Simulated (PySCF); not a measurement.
**C3HNO (cyanoketene) at 6 levels**

Aim: a comparison of 6 runs (B3LYP/def2-SVPD, M06-2X/def2-SVPD, PBE0/def2-SVPD, SVWN5/def2-SVPD, TPSS/def2-SVPD, CCSD(T)/def2-SVPD) of C3HNO (cyanoketene). 

Program for the calculation: PySCF 2.14.0.

## (1) The molecule

The species is C3HNO (6 atoms), meant as a singlet with charge 0. SMILES: `N#CC=C=O`. The coordinates come from a GFN2-xTB relaxation.

Bond lengths: N1–C2 1.145 Å, C2–C3 1.405 Å, C3–C4 1.304 Å, C4–O5 1.154 Å, C3–H6 1.078 Å. Angles: N1–C2–C3 178.5°, C2–C3–C4 121.6°, C3–C4–O5 179.7°, C2–C3–H6 117.1°, C4–C3–H6 121.3°.

## (2) A single-point energy at B3LYP/def2-SVPD (run 1)

The input, job.py:

```python
from pyscf import gto, dft

molecule = gto.M(
    atom='''
N      0.319850    -2.191310     0.741300
C      0.290700    -1.077520     0.476500
C      0.281600     0.295720     0.177810
C     -0.571500     0.806770    -0.665180
O     -1.328460     1.253510    -1.412850
H      1.007820     0.912820     0.682410
''',
    verbose=3,
    max_memory=1860,
    basis='def2-svpd',
    charge=0,
)

calc0 = dft.RKS(molecule)
calc0.xc = 'b3lyp'
calc0.grids.level = 5
calc0.conv_tol = 1e-10
calc0.kernel()
if not calc0.converged:
    calc0 = calc0.newton().run(calc0.mo_coeff, calc0.mo_occ)

e_final = calc0.e_tot
print('E(%s) = %.9f' % ('B3LYP', e_final))
```

Launch:

```
$ OMP_NUM_THREADS=1 python job.py
```

The program printed:

```text
converged SCF energy = -244.667243562749
E(B3LYP) = -244.667243563
```

Run time: 22 s. Hardware: 1 thread of Arm Neoverse V2, shared host; peak memory 0.58 GiB.

## (3) A single-point energy at M06-2X/def2-SVPD (run 2)

The input, geometry.xyz:

```xyz
6

N      0.319850    -2.191310     0.741300
C      0.290700    -1.077520     0.476500
C      0.281600     0.295720     0.177810
C     -0.571500     0.806770    -0.665180
O     -1.328460     1.253510    -1.412850
H      1.007820     0.912820     0.682410
```

The input, calc.py:

```python
# N#CC=C=O
from pyscf import gto, dft

mol = gto.M(
    atom='geometry.xyz',
    spin=0,
    max_memory=1860,
    basis='def2-svpd',
    verbose=4,
)

myscf = dft.RKS(mol, xc='m06-2x')
myscf.grids.level = 5
myscf.conv_tol = 1e-10
myscf.kernel()
if not myscf.converged:
    myscf = myscf.newton().run(myscf.mo_coeff, myscf.mo_occ)

e_final = myscf.e_tot
print('Final energy', e_final)
```

Launch:

```
$ OMP_NUM_THREADS=1 python calc.py
```

The program printed:

```text
PySCF version 2.14.0

[... 79 lines left out ...]
converged SCF energy = -244.566707167614
Final energy -244.5667071676138
```

Run time: 47 s. Hardware: 1 thread of Arm Neoverse V2, shared host; peak memory 0.64 GiB.

Run 3 isn't shown in full; the table further down has it.

## (4) A single-point energy at SVWN5/def2-SVPD (run 4)

The input, mol.xyz:

```xyz
6

N      0.319850    -2.191310     0.741300
C      0.290700    -1.077520     0.476500
C      0.281600     0.295720     0.177810
C     -0.571500     0.806770    -0.665180
O     -1.328460     1.253510    -1.412850
H      1.007820     0.912820     0.682410
```

The input, input.py:

```python
from pyscf import gto, dft

mol = gto.Mole()
mol.atom = 'mol.xyz'
mol.charge = 0
mol.max_memory = 1860
mol.basis = 'def2-svpd'
mol.verbose = 3
mol.build()

mf = dft.RKS(mol)
mf.xc = 'svwn'
mf.conv_tol = 1e-10
mf.grids.level = 5
mf.kernel()
if not mf.converged:
    mf = mf.newton().run(mf.mo_coeff, mf.mo_occ)

e_final = mf.e_tot
print('E = %.10f Eh' % e_final)
```

Launch:

```
$ OMP_NUM_THREADS=1 python input.py
```

The program printed:

```text
converged SCF energy = -242.655903722036
E = -242.6559037220 Eh
```

It took 14 s on 1 thread of Arm Neoverse V2, shared host; peak memory 0.41 GiB.

Run 5 isn't shown in full; the table further down has it.

## (5) A single-point energy at CCSD(T)/def2-SVPD (run 6)

The input, calc.py:

```python
from pyscf import gto, scf, cc

mol = gto.M(
    atom=[
    ('N', (0.319850, -2.191310, 0.741300)),
    ('C', (0.290700, -1.077520, 0.476500)),
    ('C', (0.281600, 0.295720, 0.177810)),
    ('C', (-0.571500, 0.806770, -0.665180)),
    ('O', (-1.328460, 1.253510, -1.412850)),
    ('H', (1.007820, 0.912820, 0.682410)),
],
    basis='def2-svpd',
    charge=0,
    max_memory=1860,
    verbose=3,
)

myscf = scf.RHF(mol)
myscf.conv_tol = 1e-10
myscf.kernel()
if not myscf.converged:
    myscf = myscf.newton().run(myscf.mo_coeff, myscf.mo_occ)

mycc = cc.CCSD(myscf, frozen=5)
mycc.kernel()
e_t = mycc.ccsd_t()
energy = mycc.e_tot + e_t
print(f'total energy: {energy:.8f} hartree')
```

Launch:

```
$ OMP_NUM_THREADS=1 python calc.py
```

The program printed:

```text
converged SCF energy = -243.270306571063
E(CCSD) = -244.0079236154898  E_corr = -0.7376170444272098
CCSD(T) correction = -0.0339427773879838
total energy: -244.04186639 hartree
```

Wall time 91 s (1 thread of Arm Neoverse V2, shared host); peak memory 0.88 GiB.

## (6) All runs side by side

| run | level | integration grid | frozen core orbitals | energy (Eh) | dipole moment (D) of the reference | HOMO energy (eV) | LUMO energy (eV) | wall time |
| --- | --- | --- | --- | --- | --- | --- | --- | --- |
| 1 | B3LYP/def2-SVPD | 5 | – | -244.667244 | 3.60 | -7.81 | -2.61 | 22 s |
| 2 | M06-2X/def2-SVPD | 5 | – | -244.566707 | 3.55 | -9.18 | -1.21 | 47 s |
| 3 | PBE0/def2-SVPD | 5 | – | -244.384851 | 3.61 | -8.03 | -2.34 | 21 s |
| 4 | SVWN5/def2-SVPD | 5 | – | -242.655904 | 3.65 | -7.04 | -3.74 | 14 s |
| 5 | TPSS/def2-SVPD | 5 | – | -244.707539 | 3.57 | -6.82 | -3.28 | 47 s |
| 6 | CCSD(T)/def2-SVPD | – | 5 | -244.041866 | 3.67 | -10.80 | 1.87 | 91 s |

## (7) Results

| quantity | value |
| --- | --- |
| run 6: total energy | -244.04187 Eh |
| run 6: dipole moment (Hartree–Fock density) | 3.67 D |
| run 6: HOMO energy (Hartree–Fock orbitals) | -10.80 eV |
| run 6: LUMO energy (Hartree–Fock orbitals) | 1.87 eV |
| run 6: HOMO–LUMO gap (Hartree–Fock orbitals) | 12.67 eV |
| run 6: correlation energy (5 core orbitals frozen) | -771.6 mEh |
| run 6: (T) correction | -33.94 mEh |
| run 6: T1 diagnostic | 0.017 |

In words: Over runs 1, 2, 3, 4, 5 the dipole moment (its size) runs from 3.55 D (M06-2X/def2-SVPD) to 3.65 D (SVWN5/def2-SVPD). Over runs 1, 2, 3, 4, 5 the HOMO–LUMO gap runs from 3.30 eV (SVWN5/def2-SVPD) to 7.97 eV (M06-2X/def2-SVPD). Totals of different functionals can't be ranked against each other. All runs together took 4 min, the longest 91 s.
